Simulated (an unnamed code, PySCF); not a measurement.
Stretching the C1–N2 bond in CHN (SMILES C#N) (multiplicity 1 held, fragments rigid). Energies count from the point at 1.146 Å.
Geometry at that point (charge 0, multiplicity 1):
```xyz
3

C      0.0000     0.0000    -0.4969
N      0.0000     0.0000     0.6493
H      0.0000     0.0000    -1.5636
```

| level | energy at R = 3.668 Å (kcal/mol) | cost |
|---|---|---|
| R-HF/3-21G | 388.71 | - |
| R-HF/cc-pVTZ | 387.01 | - |
| U-HF/cc-pVTZ | 137.35 | - |
| R-PBE/cc-pVTZ | 332.35 | ×1 |
| U-PBE/cc-pVTZ | 255.62 | - |
| R-r2SCAN/cc-pVTZ | 345.76 | ×1 |
| U-B3LYP/cc-pVTZ | 248.64 | - |
| U-wB97X-V/cc-pVTZ | 249.35 | - |
| R-MP2/6-31G* | 329.05 | - |
| R-MP2/cc-pVTZ | 337.73 | - |
| U-MP2/cc-pVTZ | 243.79 | - |
| R-SCS-MP2/cc-pVTZ | 331.02 | - |
| U-SCS-MP2/cc-pVTZ | 249.28 | - |
| R-CCSD(T)/cc-pVTZ | -999.16 | ×7 |
| U-CCSD(T)/cc-pVTZ | 235.14 | - |
| CASSCF(6,6)/cc-pVTZ | 215.68 | - |
| SC-NEVPT2 on CASSCF(6,6)/cc-pVTZ | 232.57 | - |
| FIC-NEVPT4(SD) on CASSCF(6,6)/cc-pVTZ | 233.75 | - |
| FIC-MRCISD on CASSCF(6,6)/cc-pVTZ | 234.20 | - |
| FIC-MRCISD+Q on CASSCF(6,6)/cc-pVTZ | 234.91 | - |

The rows run from -999.16 (R-CCSD(T)/cc-pVTZ) to 388.71 kcal/mol (R-HF/3-21G). In cc-pVTZ the value moves R-HF 387.01, R-MP2 337.73, R-CCSD(T) -999.16, a shift of -1386.17 from R-HF to R-CCSD(T). The R-CCSD(T) value is a failure of the method and not the bond's true energy: on a closed-shell reference the curve turns over and collapses as the triple bond breaks, while U-CCSD(T) gives 235.14 and FIC-MRCISD+Q 234.91. The 3 U-functionals in cc-pVTZ without D3 or D4 span 6.98, from U-B3LYP to U-PBE.

Restricted levels (R-, RO-) in cc, def2 and unpolarised 6-31G sets keep to the state of the molecule at rest. U- levels take the lowest unrestricted solution at each point, which mixes spins at long bonds. Active spaces are followed from a long bond inwards. Curves can end on different states.

Cores are frozen in the correlated methods. Rows in 3-21G, 6-31G* carry no dispersion term and start afresh at each structure (6-31G* with six Cartesian d functions). MP2/6-31G* freezes PySCF's default core.

Doubts at one or more of the structures used: a restricted determinant that unrestricted orbitals would lower (R-HF/3-21G, R-HF/cc-pVTZ, R-PBE/cc-pVTZ, R-r2SCAN/cc-pVTZ, R-MP2/6-31G*, R-MP2/cc-pVTZ, R-SCS-MP2/cc-pVTZ, R-CCSD(T)/cc-pVTZ); a spin-contaminated determinant (U-HF/cc-pVTZ, U-PBE/cc-pVTZ, U-B3LYP/cc-pVTZ, U-wB97X-V/cc-pVTZ, U-MP2/cc-pVTZ, U-SCS-MP2/cc-pVTZ, U-CCSD(T)/cc-pVTZ); other coupled-cluster roots lie near (R-CCSD(T)/cc-pVTZ); T1 above 0.05 (R-CCSD(T)/cc-pVTZ).

Programs: unnamed code; PySCF for 3-21G rows, 6-31G* rows. Each number belongs to the level named beside it.

Costs are rough ratios of core time to R-PBE/cc-pVTZ (about 0.9 s over the structures, on one shared machine); a dash marks a level with no comparable run of its own.
